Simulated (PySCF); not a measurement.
# acetoacetaldehyde (CC(=O)CC=O, C4H6O2)

Geometry:
```csv
atom,x (Å),y (Å),z (Å)
C1,1.397,0.462,0.542
C2,0.684,-0.239,-0.572
O3,1.091,-0.334,-1.697
C4,-0.674,-0.821,-0.160
C5,-1.644,0.329,-0.184
O6,-1.747,1.142,0.691
H7,1.769,-0.278,1.250
H8,2.234,1.036,0.156
H9,0.702,1.113,1.071
H10,-0.970,-1.593,-0.867
H11,-0.597,-1.212,0.854
H12,-2.244,0.395,-1.108
```

The calculation used GIAO BHandHLYP/pcSseg-1 magnetisability, rotational g tensor and spin-rotation constants, non-relativistic, gas phase in PySCF. Geometry: GFN2-xTB.

Problem. What are the magnetisability and the molar susceptibility?

Solution. Isotropic -634 × 10⁻³⁰ J/T², or -38.2 × 10⁻⁶ cm³/mol; principal values -776, -723, -403 × 10⁻³⁰ J/T², anisotropy 350 × 10⁻³⁰ J/T² (root of half the summed squared differences of the principal values). The susceptibility is in cgs units.

Problem. Split it along the inertial axes a, b, c into diamagnetic and paramagnetic parts about the centre of mass, with the quadrupole moment.

Solution. 
```csv
axis,χ (10⁻⁶ cm³/mol),diamagnetic (10⁻⁶ cm³/mol),paramagnetic (10⁻⁶ cm³/mol),summed x² of all electrons (Å²),quadrupole Θ (D Å)
a,-37.1,-276.8,239.7,98.6,-10.32
b,-31.6,-503.9,472.3,45.1,+5.31
c,-45.8,-609.5,563.7,20.2,+5.01
```
Anisotropies 2χaa − χbb − χcc = +3.1 and 2χbb − χaa − χcc = +19.7 × 10⁻⁶ cm³/mol. Θ is traceless in Buckingham's convention.

Problem. And the rotational g tensor?

Solution. 
| axis | rotational constant (GHz) | g | nuclear part | electronic part |
| --- | --- | --- | --- | --- |
| a | 6.2498 | -0.0700 | 0.6337 | -0.7037 |
| b | 2.6457 | -0.0480 | 0.5390 | -0.5870 |
| c | 2.1769 | -0.0248 | 0.5517 | -0.5765 |

Asymmetric top; isotopes 12C, 1H, 16O; no vibrational averaging.

A run of the PySCF calculation behind this (12 atoms in its input) took 26 s (wall time) on one thread of Arm Neoverse N1, with a peak memory of 0.58 GiB. The host was shared with other jobs, which can slow a run.
